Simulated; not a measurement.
Related cells compared by their volume per atom.

Cell A: Si (diamond, Fd-3m), 2 atoms in the cell, k-point mesh 10×10×10 on the run's own vectors.
```
Si
1.0
    0.00000     2.73485     2.73485
    2.73485     0.00000     2.73485
    2.73485     2.73485     0.00000
Si
2
Direct
  0.75000   0.75000   0.75000
  0.50000   0.50000   0.50000
```

Cell B: Si (I4₁/amd), 2 atoms in the cell; this is a cell whose start was taken from, or built on, an entry of a structure database, and that this text hasn't matched to a measured one, k-point mesh 14×14×14 on the run's own vectors.
```xyz
2
Lattice="0.0000 0.0000 2.6701 -2.3984 2.3984 1.3350 -2.3984 -2.3984 1.3350" Properties=species:S:1:pos:R:3 pbc="T T T"
Si     0.0000     0.0000     1.3350
Si    -2.3984     0.0000     3.3376
```

Cell C: Si (R-3), 8 atoms in the cell; this is a cell whose start was taken from, or built on, an entry of a structure database, and that this text hasn't matched to a measured one, k-point mesh 8×8×8 on the run's own vectors.
```yaml
crystal:
  lattice:
    - [0.00000, 0.00000, 5.66272]
    - [-4.72169, -2.72607, -1.88757]
    - [4.72169, -2.72607, -1.88757]
  atoms:
    - { symbol: Si, position: [0.52163, 0.50185, 0.80373] }
    - { symbol: Si, position: [0.47837, 0.49815, 0.19627] }
    - { symbol: Si, position: [0.71790, 0.19627, 0.69812] }
    - { symbol: Si, position: [0.28210, 0.80373, 0.30188] }
    - { symbol: Si, position: [0.01978, 0.30188, 0.49815] }
    - { symbol: Si, position: [0.98022, 0.69812, 0.50185] }
    - { symbol: Si, position: [0.71398, 0.00000, 0.00000] }
    - { symbol: Si, position: [0.28602, 0.00000, 0.00000] }
```

Cell D: Si (Ia-3), 8 atoms in the cell; this is a cell whose start was taken from, or built on, an entry of a structure database, and that this text hasn't matched to a measured one, k-point mesh 8×8×8 on the run's own vectors.
```xyz
8
Lattice="-3.3288 3.3288 3.3288 3.3288 -3.3288 3.3288 3.3288 3.3288 -3.3288" Properties=species:S:1:pos:R:3 pbc="T T T"
Si     0.6757     0.6757     0.6757
Si     2.6531     2.6531     2.6531
Si     2.6531     0.6757    -0.6757
Si     0.6757     2.6531     4.0045
Si     0.6757    -0.6757     2.6531
Si    -0.6757     0.6757     4.0045
Si    -0.6757     2.6531     0.6757
Si     4.0045     0.6757     2.6531
```

Plane-wave PAW calculations with the program, its PAW set soft_1. Each column's cells are at rest at that level. Cells are local rest points, mostly with their start's symmetry. The meshes named are those of the closing points.

Values (Å³):

```tsv
system	PBE	r2SCAN (own geometry)
A	20.46	20.17
B	15.36	15.26
C	18.22	18.18
D	18.44	18.36
```

With PBE the value is lowest for B and highest for A. With r2SCAN (own geometry) the value is lowest for B and highest for A.
